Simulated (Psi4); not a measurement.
**OMP2/aug-cc-pVDZ run of BH5O (B(H2O)H3)**

Aim: the vertical ionisation energy of BH5O (B(H2O)H3) at OMP2/aug-cc-pVDZ, from 2 runs. 

The results are computed with Psi4 1.11.

2 further runs of the same task are left out: 2 set aside as unsound or not needed.

## 1. The structure to begin with

BH5O has 7 atoms, charge 0, and is taken as a singlet. SMILES: `[H]B([H])([H])<-O`. Geometry: relaxed at GFN2-xTB.

Bond lengths: B1–O2 1.700 Å, O2–H3 0.963 Å, O2–H4 0.962 Å, B1–H5 1.182 Å, B1–H6 1.191 Å, B1–H7 1.182 Å. Angles: B1–O2–H3 102.2°, B1–O2–H4 102.2°, O2–B1–H5 103.7°, O2–B1–H6 104.3°, O2–B1–H7 103.7°, H3–O2–H4 109.6°, H5–B1–H6 114.2°, H5–B1–H7 114.8°, H6–B1–H7 114.2°.

## 2. The energy at OMP2/aug-cc-pVDZ

File bh5o.py:

```python
import psi4

psi4.set_memory('1600 MB')
psi4.set_num_threads(1)
psi4.set_output_file('run.log', False)

mol = psi4.geometry("""
0 1
B      0.067800    -0.111690    -0.668890
O      0.100820    -0.146640     1.030730
H     -0.836060    -0.142600     1.252490
H      0.486320     0.708910     1.244780
H      1.210120    -0.068530    -0.970290
H     -0.544260     0.876330    -0.930190
H     -0.484730    -1.115770    -0.958620
units angstrom
symmetry c1
no_reorient
no_com
""")

psi4.set_options({
    'reference': 'rhf',
    'puream': True,
    'e_convergence': 1e-09,
    'd_convergence': 1e-08,
    'scf_type': 'pk',
    'num_frozen_docc': 2,
})

e_tot = psi4.energy('omp2/aug-cc-pVDZ', molecule=mol)
print(f'omp2/aug-cc-pVDZ energy: {e_tot:.10f} Eh')
```

Command:

```bash
python bh5o.py
```

run.log:

```text
[...]
  Running in c1 symmetry.
[...]
  Nuclear repulsion =   38.322877331886730
[...]
  Multiplicity = 1
[...]
  Nalpha       = 9
  Nbeta        = 9
[...]
    Number of basis functions: 91
[...]
   @RHF iter   1:  -102.35509917472370   -6.78203e-01   4.17536e-03 ADIIS/DIIS
[...]
   @RHF iter  11:  -102.43726557336268   -2.27374e-12   2.42077e-09 DIIS
[...]
    Orbital Energies [Eh]
    ---------------------
    Doubly Occupied:
       1A    -20.671982     2A     -7.559403     3A     -1.459879
       4A     -0.822117     5A     -0.750451     6A     -0.664061
       7A     -0.566773     8A     -0.440780     9A     -0.434009
[...]
  @RHF Final Energy:  -102.43726557336268
   => Energetics <=
    Nuclear Repulsion Energy =             38.3228773318867297
    One-Electron Energy =                -214.7813749978238889
    Two-Electron Energy =                  74.0212320925744791
    Total Energy =                       -102.4372655733626800
[...]
 Multipole Moments:
 ------------------------------------------------------------------------------------
     Multipole            Electronic (a.u.)      Nuclear  (a.u.)        Total (a.u.)
 ------------------------------------------------------------------------------------
 L = 1.  Multiply by 2.5417464519 to convert [e a0] to [Debye]
 Dipole X            :         -2.1908843            1.8461679           -0.3447164
 Dipole Y            :          3.3324467           -2.7840012            0.5484455
 Dipole Z            :         -7.0893562            8.5785251            1.4891689
 Magnitude           :                                                    1.6239600
[...]
	Warning: cc_lambda option is changed to TRUE
	For this residual convergence, default PCG convergence is:     1.00e-07
[...]
	DF-MP2 Total Energy (a.u.)         :  -102.76578392732992
[...]
	DF-MP2 Total Energy (a.u.)         :  -102.76871397120189
[...]
	DF-OMP2 Total Energy (a.u.)        :  -102.76871397120090
[...]
```

The script printed:

```text
Memory set to   1.490 GiB by Python driver.
  Threads set to 1 by Python driver.
omp2/aug-cc-pVDZ energy: -102.7687139712 Eh
```

Wall time 9.3 s (1 thread of AMD EPYC 9R45 (Zen 5), shared host); peak memory 0.34 GiB.

## 3. The doublet cation, same level

File bh5o.json:

```json
{
  "schema_name": "qcschema_input",
  "schema_version": 1,
  "molecule": {
    "schema_name": "qcschema_molecule",
    "schema_version": 2,
    "symbols": ["B", "O", "H", "H", "H", "H", "H"],
    "geometry": [0.12812343, -0.21106351, -1.26401891, 0.19052219, -0.27710944, 1.94779741, -1.57992442, -0.26947495, 2.36686307, 0.91901161, 1.33964575, 2.35229329, 2.28679538, -0.12950293, -1.83358236, -1.02850234, 1.65602369, -1.75780434, -0.91600694, -2.10849972, -1.81152926],
    "molecular_charge": 1,
    "molecular_multiplicity": 2,
    "fix_symmetry": "c1",
    "fix_com": true,
    "fix_orientation": true
  },
  "driver": "energy",
  "model": {
    "method": "omp2",
    "basis": "aug-cc-pVDZ"
  },
  "keywords": {
    "reference": "uhf",
    "puream": true,
    "e_convergence": 1e-09,
    "d_convergence": 1e-08,
    "scf_type": "pk",
    "num_frozen_docc": 2,
    "maxiter": 200
  }
}
```

Command:

```bash
psi4 --qcschema bh5o.json -n 1 --memory 1600MB
```

stdout, shortened:

```text
[...]
                   'protocols': {'error_correction': {'default_policy': True, 'policies': None},
                                 'native_files': 'none',
[...]
  Running in c1 symmetry.
[...]
  Nuclear repulsion =   38.322877333990242
[...]
  Multiplicity = 2
[...]
  Nalpha       = 9
  Nbeta        = 8
[...]
    Number of basis functions: 91
[...]
   @UHF iter   1:  -101.97152763678810   -2.94632e-01   3.52219e-03 DIIS/ADIIS
[...]
   @UHF iter  19:  -102.05049090954535   -1.80052e-10   8.16007e-09 DIIS
[...]
   @S^2 Observed:                7.653771621E-01
[...]
  @UHF Final Energy:  -102.05049090954535
   => Energetics <=
    Nuclear Repulsion Energy =             38.3228773339902418
    One-Electron Energy =                -209.6486553627481726
    Two-Electron Energy =                  69.2752871192125781
    Total Energy =                       -102.0504909095453456
  UHF NO Occupations:
  HONO-2 :    7  A 1.9984648
  HONO-1 :    8  A 1.9940464
[...]
 Multipole Moments:
 ------------------------------------------------------------------------------------
     Multipole            Electronic (a.u.)      Nuclear  (a.u.)        Total (a.u.)
 ------------------------------------------------------------------------------------
 L = 1.  Multiply by 2.5417464519 to convert [e a0] to [Debye]
 Dipole X            :         -2.3486703            1.8461680           -0.5025024
 Dipole Y            :          3.6043196           -2.7840012            0.8203184
 Dipole Z            :         -8.2551754            8.5785251            0.3233497
 Magnitude           :                                                    1.0148822
[...]
	Warning: cc_lambda option is changed to TRUE
	For this residual convergence, default PCG convergence is:     1.00e-07
[...]
	DF-SCS-MP2 Total Energy (a.u.)     :  -102.35523389519069
	DF-SOS-MP2 Total Energy (a.u.)     :  -102.35574929069193
[...]
	DF-SCS-OMP2 Total Energy (a.u.)    :  -102.35960797159331
	DF-SOS-OMP2 Total Energy (a.u.)    :  -102.33555313104969
	DF-SCS(N)-OMP2 Total Energy (a.u.) :  -102.17164964203731
[...]
	DF-OMP2 Total Energy (a.u.)        :  -102.35923214489128
[...]
```

The result, in JSON:

```text
{
 "driver": "energy",
 "model": {
  "method": "omp2",
  "basis": "aug-cc-pVDZ"
 },
 "success": true,
 "return_result": -102.35923214489128,
 "properties": {
  "calcinfo_nbasis": 91,
  "calcinfo_nmo": 91,
  "calcinfo_nalpha": 9,
  "calcinfo_nbeta": 8,
  "calcinfo_natom": 7,
  "nuclear_repulsion_energy": 38.32287733399024,
  "return_energy": -102.35923214489128,
  "scf_one_electron_energy": -209.64865536274817,
  "scf_two_electron_energy": 69.27528711921258,
  "scf_dipole_moment": [-0.5025023802043029, 0.8203183833775767, 0.3233497175504212],
  "scf_total_energy": -102.05049090954535,
  "scf_iterations": 19,
  "mp2_same_spin_correlation_energy": -0.06889805529936024,
  "mp2_opposite_spin_correlation_energy": -0.2348141393435284,
  "mp2_singles_energy": 0.0,
  "mp2_doubles_energy": -0.3037121946428886,
  "mp2_correlation_energy": -0.303712194642884,
  "mp2_total_energy": -102.35420310418823
 }
}
```

Wall time 29 s (1 thread of AMD EPYC 9R45 (Zen 5), shared host); peak memory 0.33 GiB.

## 4. What came out

At OMP2/aug-cc-pVDZ, 2 core orbitals frozen:

```
                                                                  quantity          value
                                                singlet BH5O: total energy  -102.76871 Eh
                         singlet BH5O: HOMO energy (Hartree–Fock orbitals)      -11.81 eV
                         singlet BH5O: LUMO energy (Hartree–Fock orbitals)        0.55 eV
                       singlet BH5O: HOMO–LUMO gap (Hartree–Fock orbitals)       12.36 eV
                 singlet BH5O: correlation energy (2 core orbitals frozen)     -331.4 mEh
                                              doublet cation: total energy  -102.35923 Eh
doublet cation: HOMO energy (Hartree–Fock orbitals) (highest over α and β)      -19.68 eV
 doublet cation: LUMO energy (Hartree–Fock orbitals) (lowest over α and β)       -9.33 eV
               doublet cation: correlation energy (2 core orbitals frozen)     -308.7 mEh
                         doublet cation: ⟨S²⟩ of the reference determinant          0.765
                        vertical ionisation energy (to the doublet cation)      11.143 eV
```

What this shows: Removing an electron at fixed nuclei costs 11.14 eV (257 kcal/mol).
